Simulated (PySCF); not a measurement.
Record of a relaxation.

4-methyl-1-pentene, C₆H₁₂.
Bonds: C1–C2 (double), C2–C3, C3–C4, C4–C5, C4–C6. Hydrogens: H7, H8 on C1; H9 on C2; H10, H11 on C3; H12 on C4; H13, H14, H15 on C5; H16, H17, H18 on C6.

Computed by this run: PBE0-D3(BJ)/def2-SVP geometry optimisation, gas phase in PySCF 2.14.0; density fitting, grid level 1; the optimiser is geomeTRIC in internal coordinates, started from an MMFF94s structure with every atom displaced at random (about 0.03 Å). 7 of its 8 geometries are shown. The frame can shift and turn from step to step; on so coarse a grid that alone can change the energy by a few meV, and forces under 0.02 eV/Å are noise.

Step 0: E = -6404.5459 eV, largest atomic force 5.252 eV/Å
```
atom  x, y, z in Å  |  force x, y, z in eV/Å
C1     -2.695   -0.287    0.141   -1.478   1.321   1.520
C2     -1.717    0.578    0.302    1.283   0.951   0.982
C3     -0.533    0.571   -0.586    2.612   0.972   2.936
C4      0.916    0.266    0.209   -5.134  -0.777   0.782
C5      0.796   -1.177    0.768   -2.224   2.747   0.810
C6      2.022    0.449   -0.699    2.084   1.271  -0.099
H7     -2.760   -0.948   -0.671    0.025  -1.222  -1.231
H8     -3.571   -0.134    0.772   -0.250  -0.533   0.107
H9     -1.722    1.329    1.181   -0.055  -1.079  -1.389
H10    -0.600   -0.144   -1.355   -0.279  -1.186  -1.418
H11    -0.409    1.561   -0.993    0.101   0.750  -0.623
H12     0.932    0.971    1.072    0.164  -0.175  -0.325
H13     1.661   -1.341    1.289    2.894  -1.075   1.485
H14     0.625   -1.899    0.033   -0.078  -1.443  -1.710
H15    -0.017   -1.317    1.528    0.264   0.448  -0.575
H16     2.081    1.498   -1.061   -0.061  -0.379  -0.137
H17     2.968    0.277   -0.148    0.050  -0.111  -0.292
H18     1.968   -0.237   -1.525    0.082  -0.477  -0.825
```

Step 1: E = -6405.3300 eV, largest atomic force 1.147 eV/Å
```
atom  x, y, z in Å  |  force x, y, z in eV/Å
C1     -2.766   -0.343    0.173    0.419  -0.082  -0.970
C2     -1.732    0.484    0.346    0.025   0.030   0.520
C3     -0.531    0.598   -0.535    0.837  -0.595   0.212
C4      0.825    0.304    0.213   -0.060   0.213  -1.125
C5      0.859   -1.083    0.817    0.509  -0.611   0.344
C6      2.019    0.508   -0.763   -0.570  -0.182   0.463
H7     -2.814   -0.985   -0.730   -0.044   0.189   0.417
H8     -3.604   -0.374    0.856   -0.290  -0.049   0.320
H9     -1.716    1.094    1.268    0.007   0.015  -0.261
H10    -0.613   -0.136   -1.370   -0.032   0.372   0.144
H11    -0.449    1.615   -0.966   -0.114  -0.134   0.002
H12     0.906    1.036    1.028    0.086   0.199   0.143
H13     1.833   -1.281    1.364   -0.794   0.154  -0.609
H14     0.714   -1.870    0.035    0.175   0.336   0.366
H15     0.055   -1.212    1.557   -0.065  -0.047  -0.015
H16     2.019    1.524   -1.182    0.006   0.050  -0.060
H17     2.984    0.350   -0.251   -0.111   0.000  -0.040
H18     1.955   -0.213   -1.602    0.017   0.143   0.149
```

Step 2: E = -6405.3990 eV, largest atomic force 0.421 eV/Å
```
atom  x, y, z in Å  |  force x, y, z in eV/Å
C1     -2.719   -0.335    0.153   -0.258   0.038   0.224
C2     -1.695    0.493    0.365   -0.090  -0.273  -0.258
C3     -0.500    0.578   -0.522    0.037   0.043   0.003
C4      0.813    0.302    0.205    0.311   0.066  -0.251
C5      0.833   -1.091    0.813    0.290  -0.157   0.261
C6      1.989    0.515   -0.757   -0.148  -0.087   0.291
H7     -2.777   -1.009   -0.711    0.133   0.111   0.043
H8     -3.563   -0.369    0.848   -0.038  -0.015  -0.005
H9     -1.695    1.131    1.260   -0.017   0.024  -0.044
H10    -0.599   -0.140   -1.358   -0.070   0.105   0.007
H11    -0.432    1.588   -0.963   -0.069   0.031  -0.069
H12     0.898    1.046    1.019    0.054  -0.033   0.046
H13     1.792   -1.285    1.339   -0.237   0.030  -0.178
H14     0.709   -1.869    0.036    0.040   0.087   0.042
H15     0.023   -1.231    1.546   -0.003   0.024  -0.058
H16     1.986    1.532   -1.179   -0.002  -0.012  -0.005
H17     2.949    0.360   -0.243    0.040   0.003  -0.034
H18     1.933   -0.202   -1.593    0.026   0.015  -0.017
```

Step 4: E = -6405.4169 eV, largest atomic force 0.118 eV/Å
```
atom  x, y, z in Å  |  force x, y, z in eV/Å
C1     -2.761   -0.317    0.170   -0.003  -0.010   0.056
C2     -1.712    0.486    0.355    0.011   0.011   0.012
C3     -0.509    0.560   -0.529    0.064   0.018   0.098
C4      0.821    0.293    0.199   -0.044   0.035  -0.046
C5      0.862   -1.104    0.807   -0.062   0.030   0.009
C6      2.000    0.517   -0.739   -0.033   0.020  -0.004
H7     -2.799   -1.003   -0.681   -0.029  -0.035  -0.026
H8     -3.613   -0.323    0.857    0.027   0.016  -0.034
H9     -1.709    1.158    1.225    0.005  -0.004  -0.007
H10    -0.618   -0.146   -1.370    0.007  -0.034  -0.010
H11    -0.463    1.570   -0.976    0.033   0.016  -0.003
H12     0.903    1.029    1.022   -0.029  -0.027  -0.004
H13     1.815   -1.285    1.325    0.049   0.004   0.037
H14     0.759   -1.871    0.023   -0.007  -0.033  -0.037
H15     0.047   -1.259    1.529   -0.014  -0.001  -0.009
H16     1.994    1.535   -1.157    0.012   0.001  -0.011
H17     2.960    0.369   -0.221    0.005   0.003   0.005
H18     1.966   -0.192   -1.583    0.009  -0.010  -0.026
```

Step 5: E = -6405.4178 eV, largest atomic force 0.066 eV/Å
```
atom  x, y, z in Å  |  force x, y, z in eV/Å
C1     -2.756   -0.322    0.175   -0.006   0.000   0.004
C2     -1.707    0.484    0.353   -0.001   0.005  -0.022
C3     -0.504    0.561   -0.531   -0.020  -0.011  -0.006
C4      0.820    0.293    0.198    0.049   0.005  -0.045
C5      0.854   -1.104    0.803    0.030  -0.023   0.018
C6      2.002    0.520   -0.739   -0.021  -0.012   0.029
H7     -2.812   -1.019   -0.668    0.033   0.028   0.002
H8     -3.603   -0.313    0.865   -0.023  -0.007   0.024
H9     -1.703    1.158    1.221   -0.008  -0.002  -0.015
H10    -0.608   -0.149   -1.371   -0.012   0.009   0.003
H11    -0.452    1.571   -0.978   -0.010  -0.008  -0.003
H12     0.894    1.027    1.022    0.011  -0.001   0.019
H13     1.803   -1.286    1.332   -0.024   0.003  -0.009
H14     0.756   -1.871    0.016    0.009   0.007   0.009
H15     0.031   -1.258    1.517   -0.006  -0.001  -0.009
H16     1.998    1.540   -1.156   -0.001   0.002  -0.001
H17     2.960    0.373   -0.217   -0.001   0.001  -0.003
H18     1.972   -0.187   -1.585   -0.001   0.004   0.007
```

Step 6: E = -6405.4182 eV, largest atomic force 0.026 eV/Å
```
atom  x, y, z in Å  |  force x, y, z in eV/Å
C1     -2.755   -0.319    0.178    0.008  -0.004  -0.011
C2     -1.708    0.488    0.353   -0.006   0.007  -0.002
C3     -0.505    0.559   -0.531   -0.018   0.007  -0.002
C4      0.819    0.292    0.197    0.024  -0.001  -0.010
C5      0.854   -1.106    0.803    0.009  -0.005   0.000
C6      2.001    0.520   -0.738   -0.005  -0.003   0.008
H7     -2.801   -1.014   -0.667   -0.007  -0.001   0.005
H8     -3.606   -0.313    0.865   -0.001  -0.001   0.003
H9     -1.704    1.165    1.218   -0.001   0.005  -0.002
H10    -0.612   -0.151   -1.369   -0.008   0.001   0.002
H11    -0.453    1.568   -0.980    0.001  -0.004  -0.003
H12     0.894    1.025    1.023    0.006  -0.004   0.009
H13     1.802   -1.287    1.333   -0.006   0.001   0.004
H14     0.760   -1.873    0.015    0.007   0.001   0.002
H15     0.028   -1.262    1.513   -0.004  -0.001  -0.006
H16     1.997    1.539   -1.155   -0.001   0.000   0.001
H17     2.959    0.372   -0.216    0.001   0.000  -0.001
H18     1.972   -0.186   -1.585   -0.001   0.001   0.003
```

Step 7: E = -6405.4184 eV, largest atomic force 0.025 eV/Å
```
atom  x, y, z in Å  |  force x, y, z in eV/Å
C1     -2.757   -0.315    0.181    0.000  -0.003   0.009
C2     -1.710    0.492    0.351    0.006   0.004   0.004
C3     -0.505    0.558   -0.533    0.004   0.004   0.006
C4      0.820    0.290    0.197   -0.021  -0.002   0.013
C5      0.856   -1.109    0.800   -0.015   0.009  -0.016
C6      2.003    0.520   -0.735    0.004   0.008  -0.016
H7     -2.805   -1.017   -0.659   -0.003  -0.006  -0.003
H8     -3.607   -0.305    0.869    0.006   0.003  -0.008
H9     -1.706    1.176    1.210   -0.002   0.005   0.005
H10    -0.615   -0.154   -1.370    0.001  -0.007   0.002
H11    -0.453    1.565   -0.986    0.011   0.000  -0.001
H12     0.893    1.020    1.025   -0.002  -0.005  -0.002
H13     1.800   -1.288    1.337    0.008   0.001   0.013
H14     0.770   -1.875    0.010    0.005  -0.004  -0.004
H15     0.025   -1.269    1.504   -0.003  -0.002  -0.002
H16     1.999    1.541   -1.149    0.001  -0.001   0.001
H17     2.960    0.373   -0.211    0.000  -0.001   0.002
H18     1.976   -0.184   -1.583    0.000  -0.002  -0.002
```

**Question.** Summarise the path.

**Answer.** The energy falls by 20.12 kcal/mol from step 0 to step 7; nine tenths of that is first reached at step 2. It falls at every step. The largest force goes from 5.252 to 0.025 eV/Å. Among the bonds C3–C4 changes most, from 1.681 to 1.536 Å; the atoms move by 0.068 Å rms after alignment.

The cost below is that of the whole optimisation. Hardware: Arm Neoverse V1, one thread, no GPU, shared host with 32 logical CPUs at a one-minute load of 16. Cost: 63 s, 0.66 GiB resident at most.
